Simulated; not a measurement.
One start relaxed at several levels (unnamed code in def2-TZVP; correlated levels with the program's default frozen cores; PBE unrestricted, r2SCAN unrestricted, B3LYP (VWN5) unrestricted, PBE0 unrestricted, CCSD(T) unrestricted): BH, multiplicity 1.

```xyz
2

B      0.2938     0.1309    -0.4622
H     -0.2938    -0.1309     0.4622
```
Charge 0, spin multiplicity 1.

CCSD(T) started from a stationary point reached with PBE0/def2-TZVP. Bonds are judged by distance (1.2 times the sum of covalent radii, 1.32 for bridging hydrogen, 1.5 where pieces are held stiffly; atoms across a flat four-ring of two O, N, S or halogen bridges, and doubly bridged s-block atoms, are not joined).

The multiplicity alone is fixed; the levels may sit in different spatial states.

```
level         first stationary point  lowering from it (kcal/mol)  final structure  point group  B–H bonds (Å)  lowest mode (cm⁻¹)  rough cost (core-s, shared machine)
------------  ----------------------  ---------------------------  ---------------  -----------  -------------  ------------------  -----------------------------------
PBE                          minimum                          0.0       same bonds          C∞v          1.247                2256                                    8
r2SCAN                       minimum                          0.0       same bonds          C∞v          1.230                2372                                   10
B3LYP (VWN5)                 minimum                          0.0       same bonds          C∞v          1.232                2346                                    9
PBE0                         minimum                          0.0       same bonds          C∞v          1.235                2353                                    8
CCSD(T)                      minimum                          0.0       same bonds          C∞v     (withheld)          (withheld)        30 (from a pre-relaxed start)
```

Estimate the withheld CCSD(T) entries.


- CCSD(T), B–H bonds (Å): 1.236
- CCSD(T), lowest mode (cm⁻¹): 2368

No other multiplicity that converged ends lower.
PBE: <S²> is 0.16 against 0.00 for a pure state.
r2SCAN: With <S²> = 0.39, this M_S = 0 solution mixes singlet and triplet and is not a pure singlet.
B3LYP (VWN5): At the end point <S²> = 0.06.
PBE0: <S²> is 0.22 against 0.00 for a pure state.
CCSD(T): With <S²> = 0.47 for the reference, this M_S = 0 solution mixes singlet and triplet and is not a pure singlet.
CCSD(T): The T1 diagnostic is 0.156, a warning sign for a single-reference method.
